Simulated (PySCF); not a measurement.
**Vertical ionisation from total energies**

System: propyne (C$_{3}$H$_{4}$), singlet, geometry from GFN2-xTB. Level: PySCF with CAMB3LYP/def2-SVP. Sums are taken with unrounded values, so a last digit can differ.

Total energies at one geometry, open shells unrestricted:

```json
[
 {"state": "charge +0, multiplicity 1", "E (Eh)": "-116.49278"},
 {"state": "charge +1, multiplicity 2", "E (Eh)": "-116.11243"},
 {"state": "charge +0, multiplicity 3", "E (Eh)": "-116.25126"}
]
```

The neutral's highest filled level lies at -8.98 eV.

Question: Work out the vertical ionisation energy, the energy of this triplet above the singlet, and compare the ionisation energy with the orbital energy.

Answer: IP = E(+1) - E(0) = 0.38034 Eh × 27.2114 eV/Eh = 10.35 eV. This triplet lies 0.24151 Eh = 6.57 eV above the singlet. Propyne's degenerate π and π* pairs give several triplets; this run's orbital levels point to the one with hole and electron in perpendicular π planes, so the gap to the lowest triplet is smaller. The orbital estimate -ε(HOMO) = 8.98 eV lies 1.37 eV below this method's own energy difference; for the exact functional the two agree, and approximate functionals with little or no exact exchange put the level too high. All are values of this method in this basis, for the states on which the SCF converged; none is measured.
